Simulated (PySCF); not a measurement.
## Dipole moment and polarisability of methoxyacetyl chloride

Species: methoxyacetyl chloride, C3H5ClO2.
Cartesian coordinates in Å at the GFN2-xTB, normal-mode sample at 600 K level; atoms count from 1:
```xyz
11
C3H5ClO2 angstrom
C     -1.7053    0.4102   -0.1376
O     -0.7722   -0.4686    0.4397
C      0.3090   -0.7559   -0.3385
C      1.6178    0.2079   -0.1703
O      1.4014    1.2898    0.3416
Cl     3.1115   -0.1579   -0.8292
H     -2.4253    0.6831    0.5477
H     -2.1812   -0.0454   -1.0117
H     -1.0972    1.3532   -0.5982
H      0.6713   -1.8174   -0.1723
H     -0.0894   -0.7318   -1.4401
```

Level: B3LYP/def2-SVPD (PySCF), static field, nuclei fixed, core orbitals frozen in the response. The polarisability tensor in these axes (au):

```
x   79.11 -2.90 -5.45
y   -2.90 57.78  4.34
z   -5.45  4.34 51.22
```

Give the principal values, the mean and the anisotropy Δα = √{½[(α1 − α2)² + (α2 − α3)² + (α1 − α3)²]}.

Principal values 48.61, 58.78 and 80.73 au; mean 62.70 au = 9.29 Å³ = 10.34 × 10⁻⁴⁰ C²·m²/J; Δα = 28.43 au (45 % of the mean).

What is the dipole moment, and where does it point?

(-1.08, -1.47, -1.79) D, 2.56 D in size, pointing from the negative to the positive side. Measured along this direction, the outermost atoms are O5 at the negative end and H8 at the positive end.

Find the Langevin capture rate constant for NH4+ (18.034 u) meeting this molecule (107.998 u), k = 2.342 × 10⁻⁹ cm³/s × √(α in Å³ / reduced mass in u).

The reduced mass is 15.45 u, so k = 1.82 × 10⁻⁹ cm³/s. The formula leaves out the permanent dipole, which adds to the capture rate.

In a dilute gas of rigid molecules at 350 K, how does the orientational term μ²/3kT compare with the electronic polarisability?

In Gaussian units μ²/3kT = 45.06 Å³ against 9.29 Å³, a ratio of 4.85; the Debye molar polarisation (4π/3)N_A(α + μ²/3kT) is 137.1 cm³/mol, leaving out the vibrational part.

Traceless (Buckingham) quadrupole moment about the centre of nuclear charge: eigenvalues?

-5.39, -2.47, 7.87 D·Å. The values depend on the origin, since the dipole doesn't vanish. The electronic extent ⟨r²⟩ about the same centre is 881 bohr², a root-mean-square distance of 2.10 Å for the 56 electrons.

The geometry is no minimum: it is one classical normal-mode sample at 600 K about the GFN2-xTB minimum, 0.87 eV above it at that level.

The TDDFT B3LYP/def2-SVPD run behind this (11 atoms in its input) took 16 s on one thread (processor not recorded).
